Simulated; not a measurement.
System: chalcopyrite CdSnP2. Method: BLYP (PAW).

Numerical settings: plane-wave cutoff 520 eV, 8×8×8 k mesh, Fermi–Dirac smearing 0.01 eV, scalar-relativistic PAW data made under PBE.

Computed at the level's own relaxed cell.

Question: Give the computed equilibrium volume per atom, bulk modulus, lattice parameter c and equilibrium lattice constant a.

Answer: 
equilibrium volume per atom: 27.84 Å³/atom
bulk modulus: 47.0 GPa
lattice parameter c: 11.971 Å
equilibrium lattice constant a: 6.100 Å

Note: the relaxation could not lower the start's symmetry, so the cell can be a saddle point above a distorted one; the bulk modulus comes from volumes at which shape and atoms were relaxed.

Spin–orbit coupling is not included.

Static lattice: no zero-point or thermal effects.

It cost very roughly 28 core-minutes of CPU time.

The program is a first-principles code.
